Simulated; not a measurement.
Born–Oppenheimer molecular dynamics of BH$_{4}$NO (7 atoms, charge 0, multiplicity 1). It starts from a relaxed structure.

Method: RKS revPBE-D4/def2-SVP.

- ensemble: NVE (velocity Verlet)
- time step: 0.5 fs
- steps asked: 166
- starting velocities drawn for: 700 K
- seed: 19559

Frames 1 fs apart, positions in Å, forces in eV/Å.

Velocities at 60 fs (Å/ps):

```
B 4.44 5.92 2.10
H 7.44 -24.06 10.53
N -1.65 -2.00 -0.08
H 1.22 -9.68 7.57
H 15.66 35.89 -2.30
O -3.43 -3.09 -1.85
H 5.30 11.29 -7.91
```

```xyz
7
Properties=species:S:1:pos:R:3:forces:R:3 time_fs=60 energy_less_start_eV=0.257 T=305
B 0.025 -0.043 -0.153 1.04 -0.52 0.17
H -0.102 0.406 1.007 0.01 0.21 -0.55
N 1.348 0.013 -0.748 -2.46 0.52 1.98
H 1.578 -0.452 -1.596 0.59 -0.11 -1.11
H 1.873 0.781 -0.345 0.86 -0.13 -0.44
O -1.022 -0.740 -0.733 -0.72 0.23 0.96
H -1.755 -0.709 -0.054 0.69 -0.20 -1.01
7
Properties=species:S:1:pos:R:3:forces:R:3 time_fs=61 energy_less_start_eV=0.264 T=294
B 0.030 -0.038 -0.151 0.64 -0.87 0.01
H -0.094 0.383 1.015 -0.02 0.31 -0.50
N 1.345 0.011 -0.747 -1.43 1.57 2.27
H 1.582 -0.462 -1.594 0.52 -0.01 -0.97
H 1.892 0.814 -0.350 0.05 -1.24 -0.94
O -1.026 -0.743 -0.735 0.06 0.47 0.68
H -1.747 -0.699 -0.066 0.19 -0.22 -0.56
7
Properties=species:S:1:pos:R:3:forces:R:3 time_fs=62 energy_less_start_eV=0.290 T=254
B 0.035 -0.033 -0.149 0.20 -1.20 -0.15
H -0.087 0.363 1.018 -0.05 0.42 -0.39
N 1.342 0.010 -0.745 -0.49 1.88 1.75
H 1.591 -0.472 -1.601 0.27 0.30 -0.38
H 1.911 0.837 -0.364 -0.45 -1.85 -1.11
O -1.029 -0.745 -0.736 1.05 0.64 0.16
H -1.737 -0.691 -0.083 -0.54 -0.19 0.12
7
Properties=species:S:1:pos:R:3:forces:R:3 time_fs=63 energy_less_start_eV=0.309 T=226
B 0.041 -0.029 -0.147 -0.25 -1.46 -0.29
H -0.080 0.347 1.017 -0.08 0.52 -0.24
N 1.338 0.011 -0.742 0.25 1.64 0.82
H 1.602 -0.479 -1.611 -0.04 0.63 0.30
H 1.926 0.841 -0.388 -0.63 -1.93 -0.98
O -1.032 -0.748 -0.737 1.91 0.76 -0.30
H -1.733 -0.684 -0.100 -1.16 -0.14 0.69
7
Properties=species:S:1:pos:R:3:forces:R:3 time_fs=64 energy_less_start_eV=0.288 T=258
B 0.046 -0.027 -0.145 -0.69 -1.66 -0.38
H -0.074 0.336 1.015 -0.10 0.60 -0.08
N 1.335 0.012 -0.738 0.63 1.03 -0.16
H 1.613 -0.481 -1.619 -0.33 0.81 0.78
H 1.936 0.828 -0.422 -0.47 -1.52 -0.63
O -1.034 -0.750 -0.738 2.19 0.85 -0.33
H -1.739 -0.679 -0.110 -1.23 -0.12 0.79
7
Properties=species:S:1:pos:R:3:forces:R:3 time_fs=65 energy_less_start_eV=0.245 T=323
B 0.051 -0.026 -0.144 -1.08 -1.77 -0.39
H -0.069 0.331 1.011 -0.12 0.66 0.06
N 1.331 0.015 -0.734 0.55 0.15 -0.97
H 1.621 -0.474 -1.619 -0.53 0.77 0.91
H 1.941 0.800 -0.461 0.04 -0.62 -0.10
O -1.035 -0.751 -0.740 1.81 0.95 0.13
H -1.756 -0.675 -0.113 -0.67 -0.14 0.36
7
Properties=species:S:1:pos:R:3:forces:R:3 time_fs=66 energy_less_start_eV=0.241 T=329
B 0.055 -0.026 -0.142 -1.39 -1.77 -0.31
H -0.065 0.332 1.008 -0.13 0.68 0.13
N 1.329 0.017 -0.731 0.05 -0.81 -1.44
H 1.624 -0.461 -1.611 -0.61 0.49 0.65
H 1.947 0.767 -0.502 0.80 0.57 0.49
O -1.034 -0.752 -0.741 1.12 1.03 0.74
H -1.780 -0.673 -0.112 0.15 -0.18 -0.26
7
Properties=species:S:1:pos:R:3:forces:R:3 time_fs=67 energy_less_start_eV=0.280 T=271
B 0.058 -0.028 -0.142 -1.59 -1.65 -0.15
H -0.062 0.339 1.006 -0.14 0.65 0.12
N 1.326 0.019 -0.729 -0.45 -1.29 -1.39
H 1.621 -0.443 -1.597 -0.56 0.01 0.03
H 1.960 0.739 -0.537 1.38 1.45 0.92
O -1.033 -0.752 -0.742 0.54 1.05 1.17
H -1.802 -0.672 -0.114 0.82 -0.21 -0.71
7
Properties=species:S:1:pos:R:3:forces:R:3 time_fs=68 energy_less_start_eV=0.297 T=245
B 0.059 -0.032 -0.141 -1.70 -1.43 0.09
H -0.061 0.352 1.006 -0.15 0.57 0.04
N 1.323 0.021 -0.728 -0.33 -0.82 -0.86
H 1.613 -0.425 -1.583 -0.42 -0.54 -0.77
H 1.986 0.724 -0.565 1.20 1.42 1.07
O -1.031 -0.751 -0.742 0.27 1.00 1.28
H -1.817 -0.673 -0.123 1.12 -0.20 -0.85
7
Properties=species:S:1:pos:R:3:forces:R:3 time_fs=69 energy_less_start_eV=0.274 T=279
B 0.059 -0.037 -0.140 -1.71 -1.13 0.35
H -0.061 0.371 1.006 -0.15 0.46 -0.08
N 1.320 0.021 -0.727 0.49 0.25 -0.28
H 1.601 -0.411 -1.576 -0.30 -0.91 -1.37
H 2.023 0.723 -0.582 0.30 0.62 0.99
O -1.029 -0.750 -0.741 0.38 0.88 1.06
H -1.821 -0.677 -0.139 0.98 -0.16 -0.67
7
Properties=species:S:1:pos:R:3:forces:R:3 time_fs=70 energy_less_start_eV=0.248 T=319
B 0.057 -0.043 -0.139 -1.60 -0.77 0.60
H -0.063 0.395 1.004 -0.15 0.32 -0.22
N 1.317 0.022 -0.726 1.52 1.06 -0.19
H 1.586 -0.407 -1.582 -0.30 -0.92 -1.36
H 2.063 0.727 -0.589 -0.75 -0.30 0.83
O -1.027 -0.749 -0.740 0.86 0.71 0.54
H -1.817 -0.681 -0.162 0.43 -0.09 -0.21
7
Properties=species:S:1:pos:R:3:forces:R:3 time_fs=71 energy_less_start_eV=0.238 T=335
B 0.053 -0.049 -0.137 -1.35 -0.38 0.77
H -0.066 0.421 1.001 -0.16 0.17 -0.33
N 1.315 0.023 -0.726 2.25 1.22 -0.65
H 1.568 -0.411 -1.600 -0.42 -0.58 -0.75
H 2.096 0.728 -0.589 -1.47 -0.91 0.68
O -1.025 -0.747 -0.739 1.54 0.50 -0.13
H -1.808 -0.687 -0.186 -0.39 -0.01 0.40
```

Of the whole run (83 fs, mean temperature of the second half 346 K): The conserved energy stayed within 0.49 meV per atom of its start (net change 0.2 meV per atom), so the integration is sound. Over the second half the temperature averaged 0.49 of the 700 K drawn at the start: a run that starts near a minimum puts about half its kinetic energy into the potential. A run of 0.083 ps of so small a system gives no equilibrium averages.

The run took 4.9 min on 1 thread of Arm Neoverse N1, on a shared host, peak memory 0.1 GiB.
